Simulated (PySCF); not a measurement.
# FCI/STO-3G run of SiH3O (SMILES O[SiH2])

What is the vertical doublet–quartet gap of SiH3O at FCI/STO-3G? The job is set up through a Python script.

Program for the calculation: PySCF 2.14.0.

10 further runs of the same task are left out: 10 set aside as unsound or not needed.

## 1. The system as given

SiH3O: 5 atoms, total charge 0, spin state doublet. As SMILES, `O[SiH2]`. Geometry: relaxed at GFN2-xTB. This is one conformer, not always the lowest.

Bond lengths: O1–Si2 1.639 Å, O1–H3 0.952 Å, Si2–H4 1.458 Å, Si2–H5 1.448 Å. Angles: O1–Si2–H4 110.9°, O1–Si2–H5 101.7°, Si2–O1–H3 122.7°, H4–Si2–H5 117.6°.

## 2. A single-point energy at FCI/STO-3G

Contents of calc.py:

```python
# O[SiH2]
from pyscf import gto, mcscf

mol = gto.Mole()
mol.atom = [
    ('O', (0.557310, -0.433760, 0.798460)),
    ('Si', (0.001930, 0.341950, -0.533940)),
    ('H', (0.725690, -1.370660, 0.814800)),
    ('H', (-1.244820, -0.253580, -1.000760)),
    ('H', (-0.040110, 1.716040, -0.078560)),
]
mol.basis = 'sto-3g'
mol.max_memory = 1860
mol.verbose = 3
mol.charge = 0
mol.spin = 1
mol.build()

mf = mol.ROHF()
mf.conv_tol = 1e-10
mf.kernel()
if not mf.converged:
    mf = mf.newton().run(mf.mo_coeff, mf.mo_occ)

cas = mcscf.CASCI(mf, mf.mo_coeff.shape[-1] - 6, (mol.nelec[0] - 6, mol.nelec[1] - 6))  # full CI above the frozen core
cas.fix_spin_(ss=0.75)
cas.kernel()
e_tot = cas.e_tot
print('E(%s) = %.9f' % ('FCI', e_tot))
```

On the command line:

```sh
$ OMP_NUM_THREADS=1 python calc.py
```

The program printed:

```text
converged SCF energy = -361.125104934978
CASCI E = -361.215132145806  E(CI) = -38.8156983068399  S^2 = 0.7500000
E(FCI) = -361.215132146
```

Run time: 2.5 s. Hardware: 1 thread of Arm Neoverse V2, shared host; peak memory 0.15 GiB.

## 3. The quartet at the same level

Contents of input.xyz:

```xyz
5
H3OSi
O      0.557310    -0.433760     0.798460
Si     0.001930     0.341950    -0.533940
H      0.725690    -1.370660     0.814800
H     -1.244820    -0.253580    -1.000760
H     -0.040110     1.716040    -0.078560
```

Contents of job.py:

```python
from pyscf import gto, scf, mcscf

molecule = gto.Mole()
molecule.atom = 'input.xyz'
molecule.basis = 'sto-3g'
molecule.max_memory = 1860
molecule.verbose = 4
molecule.spin = 3
molecule.build()

mf = scf.ROHF(molecule)
mf.conv_tol = 1e-10
mf.kernel()
if not mf.converged:
    mf = mf.newton().run(mf.mo_coeff, mf.mo_occ)

cas = mcscf.CASCI(mf, mf.mo_coeff.shape[-1] - 6, (molecule.nelec[0] - 6, molecule.nelec[1] - 6))  # full CI above the frozen core
cas.fix_spin_(ss=3.75)
cas.kernel()
e_tot = cas.e_tot
print('E = %.10f Eh' % e_tot)
```

On the command line:

```sh
$ OMP_NUM_THREADS=1 python job.py
```

The program printed:

```text
PySCF version 2.14.0

[INPUT] num. atoms = 5
[INPUT] num. electrons = 25
[INPUT] charge = 0
[INPUT] spin (= nelec alpha-beta = 2S) = 3
[INPUT] symmetry False subgroup None
[INPUT] Mole.unit = angstrom
[INPUT] Symbol           X                Y                Z      unit          X                Y                Z       unit  Magmom
[INPUT]  1 O      0.557310000000  -0.433760000000   0.798460000000 AA    1.053163266481  -0.819687603791   1.508870721420 Bohr   0.0
[INPUT]  2 Si     0.001930000000   0.341950000000  -0.533940000000 AA    0.003647171420   0.646191848295  -1.009000366950 Bohr   0.0
[INPUT]  3 H      0.725690000000  -1.370660000000   0.814800000000 AA    1.371355351336  -2.590172009896   1.539748846296 Bohr   0.0
[INPUT]  4 H     -1.244820000000  -0.253580000000  -1.000760000000 AA   -2.352368874381  -0.479196750667  -1.891162316420 Bohr   0.0
[INPUT]  5 H     -0.040110000000   1.716040000000  -0.078560000000 AA   -0.075796914856   3.242845618799  -0.148456884346 Bohr   0.0

nuclear repulsion = 58.0136675160382
number of shells = 11
number of NR pGTOs = 51
number of NR cGTOs = 17
basis = sto-3g
ecp = {}

******** <class 'pyscf.scf.rohf.ROHF'> ********
method = ROHF
initial guess = minao
damping factor = 0
level_shift factor = 0
DIIS = <class 'pyscf.scf.diis.CDIIS'>
diis_start_cycle = 1
diis_space = 8
diis_damp = 0
SCF conv_tol = 1e-10
SCF conv_tol_grad = None
SCF max_cycles = 50
direct_scf = True
direct_scf_tol = 1e-13
num. doubly occ = 11  num. singly occ = 3
Set gradient conv threshold to 1e-05
init E= -360.915775404418
  HOMO = 0.312409828701308  LUMO = 0.407499370800819  gap/eV = 2.58752
cycle= 1 E= -360.499946845431  delta_E= 0.416  |g|= 0.46  |ddm|= 2.76
  HOMO = 0.471780098608626  LUMO = 0.496844625762142  gap/eV = 0.68204
cycle= 2 E= -360.393971754404  delta_E= 0.106  |g|= 0.764  |ddm|= 2.99
  HOMO = 0.396904700341783  LUMO = 0.524428006170361  gap/eV = 3.47009
cycle= 3 E= -360.719608657791  delta_E= -0.326  |g|= 0.14  |ddm|= 2.23
  HOMO = 0.343590685345589  LUMO = 0.560768412524254  gap/eV = 5.90971
cycle= 4 E= -360.771232320594  delta_E= -0.0516  |g|= 0.105  |ddm|= 0.752
  HOMO = 0.330026636891839  LUMO = 0.574771796203845  gap/eV = 6.65986
cycle= 5 E= -360.782004980708  delta_E= -0.0108  |g|= 0.0443  |ddm|= 0.376
  HOMO = 0.321990265521965  LUMO = 0.57769233870565  gap/eV = 6.95801
cycle= 6 E= -360.784868351433  delta_E= -0.00286  |g|= 0.0202  |ddm|= 0.194
  HOMO = 0.322284810580733  LUMO = 0.576378826688412  gap/eV = 6.91425
cycle= 7 E= -360.785217199833  delta_E= -0.000349  |g|= 0.0194  |ddm|= 0.0918
  HOMO = 0.320554147790488  LUMO = 0.577435560588913  gap/eV = 6.99010
cycle= 8 E= -360.786592642107  delta_E= -0.00138  |g|= 0.00899  |ddm|= 0.0945
  HOMO = 0.319406099391342  LUMO = 0.577172332264748  gap/eV = 7.01418
cycle= 9 E= -360.787187711408  delta_E= -0.000595  |g|= 0.00675  |ddm|= 0.0596
  HOMO = 0.317033317654955  LUMO = 0.576192605704099  gap/eV = 7.05208
cycle= 10 E= -360.788050377093  delta_E= -0.000863  |g|= 0.00478  |ddm|= 0.149
  HOMO = 0.316970890252916  LUMO = 0.576152520660186  gap/eV = 7.05269
cycle= 11 E= -360.788177135644  delta_E= -0.000127  |g|= 0.00171  |ddm|= 0.0396
  HOMO = 0.316437557028013  LUMO = 0.576471280590901  gap/eV = 7.07588
cycle= 12 E= -360.788207884674  delta_E= -3.07e-05  |g|= 0.000884  |ddm|= 0.0284
  HOMO = 0.316481170303721  LUMO = 0.576714023060949  gap/eV = 7.08130
cycle= 13 E= -360.788212176373  delta_E= -4.29e-06  |g|= 0.000274  |ddm|= 0.0111
  HOMO = 0.31648884200714  LUMO = 0.576840273006683  gap/eV = 7.08452
cycle= 14 E= -360.788212509673  delta_E= -3.33e-07  |g|= 8.87e-05  |ddm|= 0.004
  HOMO = 0.316485540221783  LUMO = 0.576850299228251  gap/eV = 7.08489
cycle= 15 E= -360.788212525235  delta_E= -1.56e-08  |g|= 3.37e-05  |ddm|= 0.000626
  HOMO = 0.316482610692853  LUMO = 0.576859525389567  gap/eV = 7.08522
cycle= 16 E= -360.788212527933  delta_E= -2.7e-09  |g|= 6e-06  |ddm|= 0.000238
  HOMO = 0.316485568975011  LUMO = 0.576858427373021  gap/eV = 7.08511
cycle= 17 E= -360.788212528011  delta_E= -7.82e-11  |g|= 1.85e-06  |ddm|= 5.1e-05
  HOMO = 0.316485428885588  LUMO = 0.576858266666039  gap/eV = 7.08511
Extra cycle  E= -360.788212528016  delta_E= -4.83e-12  |g|= 1.15e-06  |ddm|= 8.08e-06
converged SCF energy = -360.788212528016

******** <class 'pyscf.mcscf.casci.CASCI'> ********
CAS (8e+5e, 11o), ncore = 6, nvir = 0
natorb = False
canonicalization = True
sorting_mo_energy = False
******** <class 'pyscf.fci.addons.SpinPenaltyFCISolver'> ********
max. cycles = 200
conv_tol = 1e-08
davidson only = True
linear dependence = 1e-12
level shift = 0.001
max iter space = 12
nroots = 1
pspace_size = 400
spin = None
Density matrix diagonal elements [1.9966682  1.97878003 1.98574607 1.97484423 1.96525957 1.00872191
 1.00393448 0.99413836 0.03427151 0.03217408 0.02546155]
CASCI converged
CASCI E = -360.858317119936  E(CI) = -38.4609412178727  S^2 = 3.7500000
E = -360.8583171199 Eh
```

Run time: 2.2 s. Hardware: 1 thread of Arm Neoverse V2, shared host; peak memory 0.13 GiB.

## 4. Results

At FCI/STO-3G, 6 core orbitals frozen:

| quantity | value |
| --- | --- |
| doublet: total energy | -361.21513 Eh |
| doublet: dipole moment (Hartree–Fock density) | 1.66 D |
| doublet: correlation energy (6 core orbitals frozen) | -90.0 mEh |
| quartet: total energy | -360.85832 Eh |
| quartet: dipole moment (Hartree–Fock density) | 1.86 D |
| quartet: correlation energy (6 core orbitals frozen) | -70.1 mEh |
| vertical energy of the quartet above the doublet | 9.709 eV |

**Reading.** At this shape the quartet lies 9.71 eV (937 kJ/mol) above the doublet. In a minimal basis such a difference can be off by several eV, whatever the method. Mulliken charges (doublet) of the mean-field density run from -0.50 on O1 to +0.67 on Si2; they depend strongly on the basis.
